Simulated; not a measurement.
# 2H-SiC: smallest direct gap on the k points sampled by level of theory

No measured gap is used here.

| level (code) | value (eV) | cell (Å³/atom) |
|---|---|---|
| LDA | 3.87 | 10.34 |
| PBE | (withheld) | 10.34 |
| PBE-D3(BJ) | 3.99 | 10.28 |
| PBEsol-D3(BJ) | 3.89 | 10.16 |
| r²SCAN | 4.46 | 10.34 |
| r²SCAN-D4 | 4.49 | 10.27 |
| G0W0@HSE06 | (withheld) | 10.34 |

### Question
Fill in the missing entries.

### Answer

- PBE, value (eV): 3.96
- G0W0@HSE06, value (eV): 5.62

At these levels the smallest gap is indirect and lower: LDA 2.14, PBE 2.25, PBE-D3(BJ) 2.27, PBEsol-D3(BJ) 2.09, r²SCAN 2.62, r²SCAN-D4 2.64, G0W0@HSE06 3.69 eV. Computed values are for a static lattice.  G0W0@HSE06: GW on a hybrid start was not checked against another program. G0W0@HSE06: the correction to the complete basis was taken at k points off the band edges. Values are at the measured cell; PBE-D3(BJ) at the level's own relaxed cell; PBEsol-D3(BJ) at the level's own equilibrium cell; r²SCAN-D4 at the level's own equilibrium cell. Cutoffs differ between the levels. The program's density-functional and Hartree–Fock values are scalar-relativistic unless marked +SOC, with PAW data made under PBE.
